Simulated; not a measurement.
Born–Oppenheimer molecular dynamics of CH₉AlSi (12 atoms, charge 0, multiplicity 1). It starts at the highest image of a converged band. Of that band: Neighbouring images differ by up to 2.1 eV, so the band resolves the path poorly. A vibrational analysis at the climbing image gives one clearly imaginary mode, 1776i cm⁻¹: a first-order saddle point.

All numbers below come from UHF/def2-SVP.

```yaml
ensemble: NVE (velocity Verlet)
time_step: 0.5 fs
steps_asked: 200
starting_velocities_drawn_for: 300 K
seed: 9377
```

Frames 1 fs apart, positions in Å, forces in eV/Å.

Velocities at 40.0 fs (Å/ps):

```
Al -6.50 -6.06 7.32
C 26.94 12.06 -14.88
H -4.18 -11.39 41.26
H -27.20 9.39 27.18
H 75.55 28.23 -9.02
Si -6.85 -2.20 -0.26
H 8.05 24.92 15.02
H -20.72 -16.75 -18.68
H 13.85 42.50 -17.18
H -15.22 3.06 -32.36
H 25.83 0.43 -5.78
H -12.12 -0.63 -11.85
```

```xyz
12
Properties=species:S:1:pos:R:3:forces:R:3 time_fs=40.0 energy_less_start_eV=-1.415 T=1396
Al -1.109 -0.381 -0.615 0.07 -1.04 -0.94
C 1.557 1.043 -1.497 1.01 -1.63 4.05
H -0.508 -1.383 -1.782 -0.46 0.38 0.63
H -1.871 0.897 -1.111 -0.24 0.12 0.01
H 1.891 0.735 -0.331 -0.78 1.04 -3.46
Si -0.479 -0.610 1.728 0.44 1.65 -1.16
H 0.461 1.110 -1.471 0.48 0.44 -0.56
H 1.909 0.232 -2.134 -0.23 0.11 -0.10
H 2.040 1.974 -1.753 -0.18 0.33 -0.06
H 0.967 -0.774 1.424 0.25 0.15 0.36
H -0.773 -1.670 2.658 -0.60 -0.30 0.69
H -0.720 0.888 2.076 0.23 -1.24 0.54
12
Properties=species:S:1:pos:R:3:forces:R:3 time_fs=41.0 energy_less_start_eV=-1.425 T=1404
Al -1.116 -0.387 -0.608 -0.16 -0.71 -0.80
C 1.584 1.054 -1.510 0.78 -0.98 3.76
H -0.515 -1.392 -1.738 -0.37 0.28 0.39
H -1.899 0.907 -1.084 -0.08 -0.10 0.02
H 1.962 0.768 -0.357 -1.01 0.89 -3.39
Si -0.486 -0.612 1.728 0.44 1.69 -1.29
H 0.472 1.137 -1.459 1.00 0.33 -0.43
H 1.887 0.217 -2.153 -0.13 0.52 0.04
H 2.053 2.018 -1.771 -0.40 -0.51 -0.08
H 0.953 -0.770 1.394 0.31 0.18 0.36
H -0.750 -1.671 2.655 -0.63 -0.42 0.83
H -0.731 0.882 2.067 0.25 -1.17 0.59
12
Properties=species:S:1:pos:R:3:forces:R:3 time_fs=42.0 energy_less_start_eV=-1.542 T=1493
Al -1.123 -0.394 -0.601 -0.44 -0.32 -0.60
C 1.612 1.065 -1.521 0.53 -0.32 3.00
H -0.524 -1.399 -1.691 -0.25 0.11 0.09
H -1.929 0.916 -1.056 0.07 -0.30 0.03
H 2.024 0.809 -0.415 -1.05 0.60 -2.78
Si -0.492 -0.614 1.727 0.45 1.43 -1.26
H 0.493 1.167 -1.450 1.23 0.21 -0.28
H 1.864 0.206 -2.171 0.00 0.87 0.14
H 2.062 2.056 -1.789 -0.49 -1.15 -0.16
H 0.942 -0.765 1.367 0.33 0.19 0.37
H -0.733 -1.677 2.661 -0.60 -0.38 0.79
H -0.739 0.864 2.064 0.23 -0.94 0.67
12
Properties=species:S:1:pos:R:3:forces:R:3 time_fs=43.0 energy_less_start_eV=-1.689 T=1605
Al -1.129 -0.400 -0.595 -0.72 0.08 -0.34
C 1.640 1.076 -1.528 0.05 0.31 1.51
H -0.537 -1.405 -1.642 -0.09 -0.11 -0.26
H -1.957 0.922 -1.029 0.20 -0.46 0.02
H 2.076 0.857 -0.499 -0.73 0.13 -1.35
Si -0.499 -0.615 1.726 0.48 0.89 -1.09
H 0.525 1.199 -1.444 1.13 0.09 -0.10
H 1.841 0.203 -2.189 0.16 1.08 0.18
H 2.066 2.083 -1.809 -0.45 -1.45 -0.29
H 0.934 -0.757 1.343 0.30 0.20 0.39
H -0.722 -1.685 2.674 -0.52 -0.19 0.60
H -0.746 0.838 2.067 0.19 -0.58 0.75
12
Properties=species:S:1:pos:R:3:forces:R:3 time_fs=44.0 energy_less_start_eV=-1.700 T=1612
Al -1.136 -0.407 -0.588 -0.99 0.46 -0.07
C 1.669 1.086 -1.535 -0.91 0.95 -1.01
H -0.550 -1.413 -1.596 0.07 -0.35 -0.60
H -1.983 0.924 -1.001 0.30 -0.56 -0.01
H 2.122 0.905 -0.595 0.23 -0.52 1.18
Si -0.505 -0.615 1.724 0.55 0.17 -0.84
H 0.568 1.232 -1.440 0.74 -0.01 0.13
H 1.819 0.211 -2.204 0.32 1.10 0.14
H 2.067 2.097 -1.832 -0.27 -1.39 -0.49
H 0.929 -0.748 1.323 0.24 0.20 0.41
H -0.716 -1.696 2.693 -0.42 0.07 0.31
H -0.750 0.805 2.077 0.12 -0.10 0.85
12
Properties=species:S:1:pos:R:3:forces:R:3 time_fs=45.0 energy_less_start_eV=-1.503 T=1464
Al -1.143 -0.413 -0.582 -1.20 0.74 0.17
C 1.696 1.098 -1.543 -2.22 1.39 -3.81
H -0.562 -1.423 -1.556 0.21 -0.56 -0.88
H -2.007 0.920 -0.973 0.37 -0.61 -0.06
H 2.170 0.948 -0.680 1.70 -1.15 4.07
Si -0.511 -0.616 1.722 0.65 -0.59 -0.57
H 0.617 1.265 -1.434 0.14 -0.07 0.41
H 1.801 0.229 -2.219 0.47 0.92 0.02
H 2.064 2.098 -1.859 0.00 -1.00 -0.74
H 0.927 -0.737 1.307 0.16 0.19 0.44
H -0.713 -1.705 2.714 -0.32 0.33 -0.01
H -0.754 0.772 2.095 0.04 0.40 0.95
12
Properties=species:S:1:pos:R:3:forces:R:3 time_fs=46.0 energy_less_start_eV=-1.396 T=1383
Al -1.151 -0.419 -0.575 -1.31 0.86 0.30
C 1.722 1.110 -1.553 -2.56 1.28 -4.39
H -0.573 -1.439 -1.524 0.29 -0.67 -1.04
H -2.027 0.910 -0.946 0.39 -0.60 -0.12
H 2.234 0.981 -0.727 2.30 -1.30 4.83
Si -0.517 -0.616 1.720 0.76 -1.19 -0.30
H 0.668 1.297 -1.423 -0.56 -0.08 0.70
H 1.787 0.256 -2.233 0.58 0.54 -0.17
H 2.062 2.089 -1.894 0.31 -0.36 -1.00
H 0.926 -0.724 1.296 0.07 0.17 0.48
H -0.714 -1.712 2.736 -0.24 0.53 -0.29
H -0.757 0.743 2.122 -0.03 0.82 1.02
12
Properties=species:S:1:pos:R:3:forces:R:3 time_fs=47.0 energy_less_start_eV=-1.552 T=1500
Al -1.159 -0.425 -0.568 -1.29 0.78 0.29
C 1.746 1.124 -1.567 -1.18 0.75 -2.05
H -0.580 -1.461 -1.502 0.27 -0.63 -1.04
H -2.043 0.895 -0.920 0.37 -0.52 -0.20
H 2.318 1.001 -0.729 1.12 -0.95 2.68
Si -0.523 -0.617 1.718 0.84 -1.47 -0.01
H 0.714 1.329 -1.407 -1.11 -0.07 0.93
H 1.779 0.288 -2.249 0.60 0.01 -0.40
H 2.062 2.077 -1.938 0.60 0.33 -1.19
H 0.925 -0.710 1.288 -0.01 0.14 0.50
H -0.717 -1.713 2.755 -0.17 0.63 -0.51
H -0.760 0.722 2.159 -0.06 1.00 1.00
12
Properties=species:S:1:pos:R:3:forces:R:3 time_fs=48.0 energy_less_start_eV=-1.686 T=1603
Al -1.168 -0.431 -0.562 -1.15 0.51 0.15
C 1.769 1.138 -1.583 0.45 0.41 0.68
H -0.585 -1.489 -1.490 0.18 -0.45 -0.89
H -2.056 0.875 -0.896 0.31 -0.39 -0.28
H 2.414 1.013 -0.706 -0.58 -0.49 -0.01
Si -0.528 -0.619 1.715 0.88 -1.35 0.32
H 0.749 1.359 -1.381 -1.16 -0.11 1.01
H 1.776 0.320 -2.269 0.55 -0.50 -0.54
H 2.069 2.068 -1.993 0.77 0.75 -1.17
H 0.925 -0.694 1.286 -0.06 0.11 0.51
H -0.722 -1.709 2.769 -0.12 0.62 -0.64
H -0.764 0.710 2.206 -0.06 0.89 0.87
12
Properties=species:S:1:pos:R:3:forces:R:3 time_fs=49.0 energy_less_start_eV=-1.689 T=1606
Al -1.177 -0.436 -0.555 -0.93 0.11 -0.07
C 1.792 1.152 -1.598 1.24 0.55 2.16
H -0.589 -1.521 -1.486 0.03 -0.17 -0.65
H -2.067 0.851 -0.875 0.20 -0.21 -0.37
H 2.503 1.019 -0.683 -1.74 -0.16 -1.74
Si -0.533 -0.621 1.713 0.87 -0.90 0.69
H 0.774 1.389 -1.346 -0.63 -0.22 0.85
H 1.779 0.347 -2.294 0.43 -0.79 -0.46
H 2.082 2.066 -2.059 0.72 0.68 -0.84
H 0.924 -0.677 1.289 -0.09 0.07 0.51
H -0.728 -1.699 2.777 -0.09 0.52 -0.68
H -0.768 0.706 2.261 -0.01 0.53 0.60
12
Properties=species:S:1:pos:R:3:forces:R:3 time_fs=50.0 energy_less_start_eV=-1.637 T=1567
Al -1.187 -0.442 -0.548 -0.67 -0.36 -0.32
C 1.817 1.167 -1.611 1.32 0.92 2.40
H -0.592 -1.555 -1.488 -0.13 0.13 -0.38
H -2.075 0.825 -0.857 0.06 0.00 -0.46
H 2.577 1.024 -0.676 -2.28 0.06 -2.57
Si -0.538 -0.623 1.711 0.85 -0.25 1.08
H 0.793 1.417 -1.303 0.20 -0.37 0.47
H 1.786 0.367 -2.323 0.29 -0.77 -0.09
H 2.103 2.070 -2.134 0.49 0.22 -0.23
H 0.922 -0.659 1.296 -0.09 0.03 0.49
H -0.735 -1.684 2.778 -0.08 0.31 -0.63
H -0.773 0.707 2.321 0.05 0.07 0.25
12
Properties=species:S:1:pos:R:3:forces:R:3 time_fs=51.0 energy_less_start_eV=-1.585 T=1526
Al -1.196 -0.447 -0.541 -0.40 -0.81 -0.57
C 1.842 1.183 -1.623 1.10 1.17 1.86
H -0.597 -1.587 -1.495 -0.27 0.41 -0.12
H -2.082 0.799 -0.844 -0.10 0.22 -0.54
H 2.629 1.030 -0.693 -2.38 0.19 -2.81
Si -0.542 -0.626 1.710 0.82 0.45 1.41
H 0.813 1.441 -1.256 0.94 -0.48 -0.01
H 1.795 0.380 -2.353 0.16 -0.50 0.44
H 2.127 2.076 -2.210 0.19 -0.32 0.50
H 0.919 -0.641 1.309 -0.06 0.00 0.46
H -0.742 -1.666 2.773 -0.09 0.03 -0.50
H -0.777 0.709 2.384 0.10 -0.36 -0.13
```

Of the whole run (100 fs, mean temperature of the second half 1618 K): The conserved energy stayed within 0.67 meV per atom of its start (net change 0.027 meV per atom), so the integration is sound. The system heated up, since it started high on the potential surface and ran downhill. A run of 0.1 ps of so small a system gives no equilibrium averages. The orbitals stay closed-shell, which can raise the energy where a bond breaks towards radicals; this wasn't checked here.

Run time: 2.6 min on 2 threads of Arm Neoverse V2 (shared host), peak memory 0.2 GiB.
